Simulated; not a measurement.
in.yaml

```yaml
crystal:
  periodic: [false, false, false]
  atoms:
    - {symbol: S, position_ang: [0.000000, -0.060221, -0.005477]}
    - {symbol: H, position_ang: [0.000000, 0.868930, -0.972679]}
    - {symbol: H, position_ang: [0.000000, 1.046835, 1.146925]}
basis:
  gaussian: {orbitals: cc-pVDZ}
correlation: {method: sc_nevpt2, electrons: all, active_space: {window: {electrons: 2, orbitals: 2}, states: [{multiplicity: 2, weights: []}]}}
```

```sh
$ dft run in.yaml --threads 1 --pin off --events-out ev --progress --plain --max-ram 2393MiB
```

Problem. One thing in this input was set wrong on purpose, beside settings that are merely unusual. What is the gravest fault, and what does the program do?

Solution. Impossible set of states or weights. How the run ends: refused.
```
Error: set 0 has no weights, but each of its states needs one positive weight
```

Time and hardware: the run behind this (3 atoms in its input) lasted 0.03 s of wall time on one thread of Arm Neoverse V2. The host was shared with other jobs. The program was a development build.
